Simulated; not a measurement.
System: fcc Rh. Method: PBE (PAW).

Settings: plane-wave cutoff 500 eV, 8×20×1 k mesh (along the axes of the cell as run), Fermi–Dirac smearing 0.1 eV, scalar-relativistic PAW data made under PBE.

**Question.** Estimate the surface energy of the (221) face and work function of the (221) face that the calculation returns.

**Answer.** 
- surface energy of the (221) face: 2.28 J/m²
- work function of the (221) face: 4.84 eV

The slab of 18 atoms is relaxed and unreconstructed.

It cost around 2.1 core-hours (rough) of CPU time.

The program is a quantum-chemistry and plane-wave code.
